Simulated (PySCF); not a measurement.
Here is a job for PySCF.
```python
from pyscf import gto, scf, dft

mol = gto.M(
    atom='''
C     1.17191809   -0.13861492    0.23335589
C    -0.34359491   -0.31108949    0.15398349
O    -1.03045264    0.58901072   -0.50055513
H     1.62084732   -0.94877495    0.80144225
H     1.59524001   -0.12379096   -0.76860675
H     1.41159131    0.81016619    0.70845745
H    -0.76636098   -0.42127018    1.18828914
H    -0.58763560   -1.33018941   -0.24917730
''',
    basis='def2-svp',
    charge=1,
    spin=2,
    verbose=4,
)

mf = dft.UKS(mol)
mf.xc = 'b3lyp'
mf.kernel()
mf.analyze()
```

Problem. Estimate the number of basis functions that B3LYP/def2-SVP run with PySCF returns for this input.

Solution. 67

Problem. What is the computed total energy (B3LYP/def2-SVP)?

Solution. -4187.3788 eV

These values belong to the state on which the SCF converged, which isn't shown to be the lowest.
